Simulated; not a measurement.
System: Mn, charge 0, sextet.

Quantity: first ionisation energy (Mn+ (septet) against Mn (sextet)), in eV. UHF or UKS for unpaired electrons; spin-orbit terms are left out. The -DK rows use spin-free X2C, correlate 3s3p of the metal (1s2s2p frozen) and give its partners the cc-pVXZ-DK valence sets. CBS(X,Y): correlation extrapolated as X^-3, Hartree-Fock from the larger set. A bracket is a step between two methods taken in the basis named. The functionals are non-relativistic, so their misses hold any scalar relativity. Double hybrids freeze cores in their MP2 part. Open-shell metal atoms are single determinants of the lowest configuration found, not pure terms.

Measured: 7.43 eV (NIST values in pymatgen's periodic table), between the lowest fine-structure levels.

**Question.** What does PBE/def2-TZVPD give here, and how do the other levels compare?

**Answer.** PBE gives 7.20 eV, 0.23 eV below it. Errors of the others: r2SCAN/def2-TZVPD -0.53; B3LYP/def2-TZVPD 0.09; PBE0/def2-TZVPD -0.37; B2PLYP/def2-TZVPD -0.16; CCSD(T)/CBS(cc-pwCVTZ-DK,cc-pwCVQZ-DK) -0.01; CCSD(T)/CBS(cc-pwCVTZ-DK,cc-pwCVQZ-DK) + [CCSDT(Q) - CCSD(T)]/cc-pwCVTZ-DK 0.01 eV. Nearer than PBE: B3LYP/def2-TZVPD, B2PLYP/def2-TZVPD, CCSD(T)/CBS(cc-pwCVTZ-DK,cc-pwCVQZ-DK), CCSD(T)/CBS(cc-pwCVTZ-DK,cc-pwCVQZ-DK) + [CCSDT(Q) - CCSD(T)]/cc-pwCVTZ-DK.
